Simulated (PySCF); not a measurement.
# NH3: NMR shifts at several levels of theory, part 2 of 2

PySCF 2.14.0. Atoms count from 0.

## Step 8: Shielding tensors: BP86/pcseg-1

What the job is given:

```
{"job": {"kind": "nmr", "xc": "BP86", "basis": "pcseg-1", "pop": false}, "charge": 0, "multiplicity": 1}
N      0.005567     0.002694     0.269341
H      0.924501    -0.196064    -0.106804
H     -0.630350    -0.700539    -0.086466
H     -0.289484     0.898682    -0.098925
```

Method: GIAO BP86/pcseg-1 NMR shielding, non-relativistic, gas phase.

Log:

```text
coarse grid: 2928 points
cycle   1  E = -56.5017021666  dE = -5.128e-02  |g| = 4.302e-01  |ddm| = 1.556e+00
cycle   2  E = -56.4293457345  dE =  7.236e-02  |g| = 7.125e-01  |ddm| = 7.972e-01
cycle   3  E = -56.5421205273  dE = -1.128e-01  |g| = 2.079e-02  |ddm| = 5.159e-01
cycle   4  E = -56.5422154442  dE = -9.492e-05  |g| = 2.735e-03  |ddm| = 1.909e-02
cycle   5  E = -56.5422169177  dE = -1.473e-06  |g| = 3.100e-04  |ddm| = 2.209e-03
final grid: 27112 points
cycle   6  E = -56.5449176792  dE = -6.313e-06  |g| = 4.782e-03  |ddm| = 8.202e-03
cycle   7  E = -56.5449085309  dE =  9.148e-06  |g| = 8.129e-03  |ddm| = 8.439e-03
cycle   8  E = -56.5449225110  dE = -1.398e-05  |g| = 9.021e-05  |ddm| = 5.361e-03
cycle   9  E = -56.5449225127  dE = -1.737e-09  |g| = 1.021e-05  |ddm| = 8.690e-05
cycle  10  E = -56.5449225127  dE = -2.547e-11  |g| = 1.044e-06  |ddm| = 1.045e-05
converged SCF energy = -56.5449225127

GIAO shielding tensors (ppm)
atom      isotropic    diamagn.    paramagn.     s11        s22        s33       span
  0 N      268.513     311.734     -43.221    232.842    286.339    286.358     53.516
  1 H       32.091      30.857       1.234     26.480     27.328     42.463     15.983
  2 H       32.088      30.857       1.230     26.479     27.325     42.459     15.980
  3 H       32.088      30.856       1.232     26.480     27.325     42.460     15.980
```

Wall time 0.34 s (1 thread of Intel Xeon at 2.30GHz, shared host).

This run: δ N0 0.0, H1 -0.26 ppm (means over like atoms).

## Step 9: Nuclear shieldings: OPBE/pcseg-1

What the job is given:

```
{"job": {"kind": "nmr", "xc": "OPBE", "basis": "pcseg-1", "pop": false}, "charge": 0, "multiplicity": 1}
N      0.005567     0.002694     0.269341
H      0.924501    -0.196064    -0.106804
H     -0.630350    -0.700539    -0.086466
H     -0.289484     0.898682    -0.098925
```

Level: GIAO OPBE/pcseg-1 NMR shielding, non-relativistic, gas phase.

Log:

```text
coarse grid: 2928 points
cycle   1  E = -56.4852103945  dE = -6.416e-02  |g| = 4.139e-01  |ddm| = 1.559e+00
cycle   2  E = -56.4281302272  dE =  5.708e-02  |g| = 6.521e-01  |ddm| = 7.919e-01
cycle   3  E = -56.5231533452  dE = -9.502e-02  |g| = 1.945e-02  |ddm| = 4.975e-01
cycle   4  E = -56.5232344499  dE = -8.110e-05  |g| = 2.709e-03  |ddm| = 1.794e-02
cycle   5  E = -56.5232359183  dE = -1.468e-06  |g| = 3.862e-04  |ddm| = 2.274e-03
final grid: 27112 points
cycle   6  E = -56.5199109233  dE = -2.057e-05  |g| = 5.887e-03  |ddm| = 1.519e-02
cycle   7  E = -56.5198999115  dE =  1.101e-05  |g| = 9.297e-03  |ddm| = 1.057e-02
cycle   8  E = -56.5199184361  dE = -1.852e-05  |g| = 2.509e-04  |ddm| = 6.502e-03
cycle   9  E = -56.5199184491  dE = -1.301e-08  |g| = 1.714e-05  |ddm| = 2.069e-04
cycle  10  E = -56.5199184492  dE = -6.500e-11  |g| = 1.235e-06  |ddm| = 1.348e-05
converged SCF energy = -56.5199184492

GIAO shielding tensors (ppm)
atom      isotropic    diamagn.    paramagn.     s11        s22        s33       span
  0 N      268.343     311.772     -43.428    234.391    285.310    285.329     50.937
  1 H       32.079      30.990       1.089     26.447     27.305     42.486     16.038
  2 H       32.076      30.991       1.086     26.446     27.302     42.481     16.035
  3 H       32.077      30.989       1.088     26.446     27.303     42.482     16.036
```

It took 0.33 s on 1 thread of Intel Xeon at 2.30GHz, shared host.

In short: δ N0 0.0, H1 -0.23 ppm (means over like atoms).

## Step 10: NMR shieldings: KT2/pcseg-1

What the job is given:

```
{"job": {"kind": "nmr", "xc": "KT2", "basis": "pcseg-1", "pop": false}, "charge": 0, "multiplicity": 1}
N      0.005567     0.002694     0.269341
H      0.924501    -0.196064    -0.106804
H     -0.630350    -0.700539    -0.086466
H     -0.289484     0.898682    -0.098925
```

Method: GIAO KT2/pcseg-1 NMR shielding, non-relativistic, gas phase.

Log:

```text
coarse grid: 2928 points
cycle   1  E = -57.3635994683  dE = -5.125e-02  |g| = 4.205e-01  |ddm| = 1.560e+00
cycle   2  E = -57.3026107418  dE =  6.099e-02  |g| = 6.636e-01  |ddm| = 7.896e-01
cycle   3  E = -57.4033041122  dE = -1.007e-01  |g| = 1.704e-02  |ddm| = 5.039e-01
cycle   4  E = -57.4033697148  dE = -6.560e-05  |g| = 2.928e-03  |ddm| = 1.750e-02
cycle   5  E = -57.4033714399  dE = -1.725e-06  |g| = 3.383e-04  |ddm| = 2.273e-03
final grid: 27112 points
cycle   6  E = -57.3903912603  dE = -3.091e-05  |g| = 6.458e-03  |ddm| = 1.509e-02
cycle   7  E = -57.3903769716  dE =  1.429e-05  |g| = 1.033e-02  |ddm| = 1.145e-02
cycle   8  E = -57.3904002227  dE = -2.325e-05  |g| = 1.368e-04  |ddm| = 7.151e-03
cycle   9  E = -57.3904002267  dE = -3.990e-09  |g| = 1.301e-05  |ddm| = 1.174e-04
cycle  10  E = -57.3904002268  dE = -3.989e-11  |g| = 1.401e-06  |ddm| = 1.199e-05
converged SCF energy = -57.3904002268

GIAO shielding tensors (ppm)
atom      isotropic    diamagn.    paramagn.     s11        s22        s33       span
  0 N      269.138     311.633     -42.496    235.468    285.963    285.981     50.513
  1 H       32.066      30.882       1.185     26.443     27.318     42.438     15.996
  2 H       32.063      30.882       1.181     26.441     27.315     42.434     15.993
  3 H       32.064      30.881       1.183     26.442     27.315     42.435     15.993
```

It took 0.34 s on 1 thread of Intel Xeon at 2.30GHz, shared host.

Key values: δ N0 0.0, H1 -0.28 ppm (means over like atoms).

## Step 11: NMR shieldings: KT3/pcseg-1

What the job is given:

```
{"job": {"kind": "nmr", "xc": "KT3", "basis": "pcseg-1", "pop": false}, "charge": 0, "multiplicity": 1}
N      0.005567     0.002694     0.269341
H      0.924501    -0.196064    -0.106804
H     -0.630350    -0.700539    -0.086466
H     -0.289484     0.898682    -0.098925
```

Level: GIAO KT3/pcseg-1 NMR shielding, non-relativistic, gas phase.

Log:

```text
coarse grid: 2928 points
cycle   1  E = -57.3148731267  dE = -5.295e-02  |g| = 4.368e-01  |ddm| = 1.572e+00
cycle   2  E = -57.2486393829  dE =  6.623e-02  |g| = 6.878e-01  |ddm| = 8.643e-01
cycle   3  E = -57.3576195985  dE = -1.090e-01  |g| = 1.768e-02  |ddm| = 5.546e-01
cycle   4  E = -57.3576908015  dE = -7.120e-05  |g| = 2.983e-03  |ddm| = 1.925e-02
cycle   5  E = -57.3576926189  dE = -1.817e-06  |g| = 3.841e-04  |ddm| = 2.350e-03
final grid: 27112 points
cycle   6  E = -57.3454290422  dE = -3.615e-05  |g| = 1.760e-03  |ddm| = 1.534e-02
cycle   7  E = -57.3454286142  dE =  4.281e-07  |g| = 2.205e-03  |ddm| = 2.589e-03
cycle   8  E = -57.3454296409  dE = -1.027e-06  |g| = 3.525e-04  |ddm| = 1.743e-03
cycle   9  E = -57.3454296685  dE = -2.759e-08  |g| = 1.541e-05  |ddm| = 2.810e-04
cycle  10  E = -57.3454296685  dE = -5.515e-11  |g| = 1.388e-06  |ddm| = 1.358e-05
converged SCF energy = -57.3454296685

GIAO shielding tensors (ppm)
atom      isotropic    diamagn.    paramagn.     s11        s22        s33       span
  0 N      266.200     310.671     -44.471    232.456    283.062    283.081     50.625
  1 H       32.149      30.992       1.157     26.582     27.517     42.348     15.766
  2 H       32.146      30.992       1.154     26.581     27.514     42.343     15.763
  3 H       32.147      30.991       1.156     26.581     27.514     42.345     15.763
```

Wall time 0.35 s (1 thread of Intel Xeon at 2.30GHz, shared host).

In short: δ N0 0.0, H1 -0.22 ppm (means over like atoms).

## Step 12: Shielding tensors: B97-D/pcseg-1

What the job is given:

```
{"job": {"kind": "nmr", "xc": "B97-D", "basis": "pcseg-1", "pop": false}, "charge": 0, "multiplicity": 1}
N      0.005567     0.002694     0.269341
H      0.924501    -0.196064    -0.106804
H     -0.630350    -0.700539    -0.086466
H     -0.289484     0.898682    -0.098925
```

With the program's defaults for keys left out, this is: GIAO B97-D/pcseg-1 NMR shielding, non-relativistic, gas phase.

Log:

```text
coarse grid: 2928 points
cycle   1  E = -56.4689667338  dE = -5.360e-02  |g| = 4.256e-01  |ddm| = 1.564e+00
cycle   2  E = -56.4026359588  dE =  6.633e-02  |g| = 6.895e-01  |ddm| = 8.026e-01
cycle   3  E = -56.5090258874  dE = -1.064e-01  |g| = 2.017e-02  |ddm| = 5.150e-01
cycle   4  E = -56.5091161399  dE = -9.025e-05  |g| = 2.791e-03  |ddm| = 1.923e-02
cycle   5  E = -56.5091176646  dE = -1.525e-06  |g| = 3.668e-04  |ddm| = 2.338e-03
final grid: 27112 points
cycle   6  E = -56.5098780440  dE = -1.005e-05  |g| = 4.727e-03  |ddm| = 9.860e-03
cycle   7  E = -56.5098699665  dE =  8.077e-06  |g| = 7.740e-03  |ddm| = 8.500e-03
cycle   8  E = -56.5098827558  dE = -1.279e-05  |g| = 1.188e-04  |ddm| = 5.286e-03
cycle   9  E = -56.5098827589  dE = -3.059e-09  |g| = 1.374e-05  |ddm| = 1.107e-04
cycle  10  E = -56.5098827589  dE = -4.422e-11  |g| = 1.268e-06  |ddm| = 1.296e-05
converged SCF energy = -56.5098827589

GIAO shielding tensors (ppm)
atom      isotropic    diamagn.    paramagn.     s11        s22        s33       span
  0 N      265.990     311.260     -45.270    230.696    283.627    283.646     52.950
  1 H       32.155      30.947       1.208     26.593     27.512     42.360     15.767
  2 H       32.152      30.947       1.205     26.592     27.509     42.356     15.764
  3 H       32.153      30.946       1.206     26.592     27.509     42.357     15.764
```

Run time: 0.34 s. Hardware: 1 thread of Intel Xeon at 2.30GHz, shared host.

Key values: δ N0 0.0, H1 -0.17 ppm (means over like atoms).

## Step 13: Shielding tensors: B3LYP/pcseg-1

What the job is given:

```
{"job": {"kind": "nmr", "xc": "B3LYP", "basis": "pcseg-1", "pop": false}, "charge": 0, "multiplicity": 1}
N      0.005567     0.002694     0.269341
H      0.924501    -0.196064    -0.106804
H     -0.630350    -0.700539    -0.086466
H     -0.289484     0.898682    -0.098925
```

With the program's defaults for keys left out, this is: GIAO B3LYP/pcseg-1 NMR shielding, non-relativistic, gas phase.

Log:

```text
coarse grid: 2928 points
cycle   1  E = -56.5120170988  dE = -7.372e-02  |g| = 3.728e-01  |ddm| = 1.543e+00
cycle   2  E = -56.4891688504  dE =  2.285e-02  |g| = 4.959e-01  |ddm| = 5.876e-01
cycle   3  E = -56.5422250626  dE = -5.306e-02  |g| = 1.795e-02  |ddm| = 3.405e-01
cycle   4  E = -56.5422937964  dE = -6.873e-05  |g| = 1.875e-03  |ddm| = 1.430e-02
cycle   5  E = -56.5422944462  dE = -6.497e-07  |g| = 2.488e-04  |ddm| = 1.283e-03
final grid: 27112 points
cycle   6  E = -56.5461566796  dE = -4.116e-06  |g| = 4.295e-03  |ddm| = 7.314e-03
cycle   7  E = -56.5461531699  dE =  3.510e-06  |g| = 5.958e-03  |ddm| = 6.619e-03
cycle   8  E = -56.5461605922  dE = -7.422e-06  |g| = 3.487e-05  |ddm| = 3.852e-03
cycle   9  E = -56.5461605925  dE = -2.920e-10  |g| = 9.723e-06  |ddm| = 3.346e-05
converged SCF energy = -56.5461605925

GIAO shielding tensors (ppm)
atom      isotropic    diamagn.    paramagn.     s11        s22        s33       span
  0 N      268.950     311.305     -42.355    233.361    286.735    286.754     53.393
  1 H       32.029      30.828       1.201     26.358     27.206     42.524     16.166
  2 H       32.026      30.828       1.198     26.356     27.203     42.519     16.163
  3 H       32.027      30.827       1.200     26.357     27.204     42.521     16.164
```

It took 0.31 s on 1 thread of Intel Xeon at 2.30GHz, shared host.

Key values: δ N0 0.0, H1 -0.07 ppm (means over like atoms).

## Step 14: Comparing the runs: NMR shifts

Isotropic shieldings (ppm), means over like atoms, with basis size and wall time:

```tsv
run	H1	N0	functions	time
X3LYP/ANO-RCC-VDZP	32.22	274.4	29	0.65 s
PW91/ANO-RCC-VDZP	32.32	275.5	29	0.95 s
HF/pcseg-1	31.87	271.3	29	0.11 s
LDA/pcseg-1	31.74	276.5	29	0.32 s
PBE/pcseg-1	32.06	269.8	29	0.34 s
BLYP/pcseg-1	32.15	267.6	29	0.34 s
BP86/pcseg-1	32.09	268.5	29	0.34 s
OPBE/pcseg-1	32.08	268.3	29	0.33 s
KT2/pcseg-1	32.06	269.1	29	0.34 s
KT3/pcseg-1	32.15	266.2	29	0.35 s
B97-D/pcseg-1	32.15	266.0	29	0.34 s
B3LYP/pcseg-1	32.03	268.9	29	0.31 s
```

## Step 15: What came out

This closing draws on all 2 parts.

| quantity | value |
| --- | --- |
| ¹H shifts against TMS (X3LYP/ANO-RCC-VDZP, means over atoms taken as alike) | -0.36 ppm |
| shieldings of N (X3LYP/ANO-RCC-VDZP) | N0 274.4 ppm |
| range of the shielding of N0 | 266.0 to 276.5 ppm |

**Reading.** Single values in the summary come from the first run of each kind that ended normally (X3LYP/ANO-RCC-VDZP), which need not be the best level. At X3LYP/ANO-RCC-VDZP: The largest span, 66 ppm, is at N0, where the paramagnetic term is -29 ppm. Across the 12 runs the shielding of N0 moves most, between 266.0 (B97-D/pcseg-1) and 276.5 ppm (LDA/pcseg-1).
